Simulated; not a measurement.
Bonds to the group Y in cubic cage (HSiO1.5)7(YSiO1.5). All species are isolated molecules in the gas phase. Each species was relaxed from one start; no search for lower structures was made at this level. Quantity: electronic energy of homolysis of the Si–C bond to Y (relaxed doublet parts, no counterpoise, zero-point or spin–orbit term). Level 1: PBE-D3(BJ)/def2-SVP. Level 2: PBE0-D3(BJ)/def2-SVP // PBE-D3(BJ)/def2-SVP. In def2-SVP the basis set superposition error makes bonds too strong.

```tsv
case	level 1 (kcal/mol)	level 2 (kcal/mol)
allyl: cubic cage (HSiO1.5)7(allylSiO1.5)	83.1	85.0
benzyl: cubic cage (HSiO1.5)7(benzylSiO1.5)	87.7	withheld
cyclopentyl: cubic cage (HSiO1.5)7(cyclopentylSiO1.5)	92.9	94.7
isopropyl: cubic cage (HSiO1.5)7(isopropylSiO1.5)	93.7	95.5
ethyl: cubic cage (HSiO1.5)7(ethylSiO1.5)	98.0	99.3
n-butyl: cubic cage (HSiO1.5)7(n-butylSiO1.5)	98.5	99.8
but-3-enyl: cubic cage (HSiO1.5)7(but-3-enylSiO1.5)	98.9	100.4
vinyl: cubic cage (HSiO1.5)7(vinylSiO1.5)	108.2	110.0
```

Q: Fit level 2 = a + b·x to the 7 complete rows by least squares, with x = level 1 in kcal/mol. Give a, b and the rms residual, and predict the withheld value.

A: Means of the 7 rows: x̄ = 96.186, ȳ = 97.814 kcal/mol. Σ(x − x̄)² = 348.57 and Σ(x − x̄)(y − ȳ) = 344.38, so b = 0.988 and a = ȳ − b·x̄ = 2.78 kcal/mol. The rms residual is 0.22 kcal/mol. At x = 87.7 the line gives 89.4 kcal/mol. The run for benzyl: cubic cage (HSiO1.5)7(benzylSiO1.5) gave 90.4 kcal/mol, so the line is off by 1.0 kcal/mol, more than twice the rms residual.

Codes: unnamed code.
